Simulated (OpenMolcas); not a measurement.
# C3H4F2 (SMILES C/C(F)=C/F): methods side by side

C3H4F2 has 9 atoms, charge 0, and is taken as a singlet. SMILES: `C/C(F)=C/F`. The coordinates come from a PBE0-D4/def2-TZVP relaxation.

```xyz
9

C     0.7660   -0.5385    0.6788
C     0.1188    0.3020   -0.3500
F     0.9737    0.9621   -1.1421
C    -1.1849    0.4404   -0.5331
F    -1.6906    1.2215   -1.4882
H     1.4057   -1.2916    0.2107
H     1.3926    0.0729    1.3338
H     0.0167   -1.0458    1.2864
H    -1.9240   -0.0654    0.0727
```

Each level gives the energy change with the C1–C2 bond stretched from 1.478 to 2.660 Å (eV). The values are calculated.

```tsv
level	kind	program	value (eV)	less CCSD(T)/def2-SVP	CPU time (all runs)
BLYP/def2-SVP (restricted)	GGA	OpenMolcas	3.93	-0.28	79 s
TPSS/def2-SVP (restricted)	meta-GGA	OpenMolcas	4.16	-0.05	1.9 min
r2SCAN/def2-SVP (restricted)	meta-GGA	OpenMolcas	4.47	+0.26	99 s
BHLYP/def2-SVP (restricted)	global hybrid	OpenMolcas	5.02	+0.81	65 s
M06-2X/def2-SVP (restricted)	hybrid meta-GGA	OpenMolcas	4.85	+0.64	90 s
PBE0/def2-SVP (restricted)	global hybrid	OpenMolcas	4.75	+0.54	69 s
MP2/def2-SVP (restricted)	perturbation theory	OpenMolcas	4.77	+0.56	19 s
CCSD(T)/def2-SVP (restricted)	coupled cluster or CI	OpenMolcas	4.21	0.00	4.3 min
```

CCSD(T)/def2-SVP (restricted) is the highest level here, not the true value. At this stretch a single reference begins to fail. The first shape isn't each level's own minimum. The values span 3.93 to 5.02 eV. Times are those of the runs behind each value, whatever else they computed, on shared processors of several kinds: orders of magnitude only.
